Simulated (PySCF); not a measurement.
Screening by computed properties: pick the candidate that meets the target.

All species are isolated and taken at one optimised geometry, non-relativistic unless stated; the electronic structure was computed with PySCF and density fitting.

Dipoles, sizes and rotational constants follow the conformer. The torsions of the flexible species, by atom-mapped SMILES:
- `[CH2:1]=[CH:2][SiH2:3][SeH:4]`: C1–C2–Si3–Se4 7°, H–Se4–Si3–C2 67°

Problem. Wanted: smallest rotational constant between 1.2 GHz and 1.7 GHz (PBE0-D3(BJ)/def2-SVP) and dipole moment above 0.3 D (PBE0-D3(BJ)/def2-SVP), at PBE0-D3(BJ)/def2-SVP geometries. Which candidate meets both?
A. `C1=CC=C[CH]C=C1` [radical]
B. `[F][Al]([Cl])[Br]`
C. `FC1=NOC=N1`
D. `[SeH][SiH2]C=C`

Solution. D. Computed values:
| species | smallest rotational constant | dipole moment |
| --- | --- | --- |
| [F][Al]([Cl])[Br] | 1.031 GHz | 0.58 D |
| [SeH][SiH2]C=C | 1.469 GHz | 1.50 D |
| C1=CC=C[CH]C=C1 [radical] | 1.858 GHz | 0.04 D |
| FC1=NOC=N1 | 2.830 GHz | 2.28 D |

Timing: 4 timed runs behind this (PBE0-D3(BJ)/def2-SVP geometry optimisation; inputs of 4 to 14 atoms) took 19 to 84 s of wall time each, on one thread of Arm Neoverse V1 (where recorded). Some hosts were shared with other jobs.
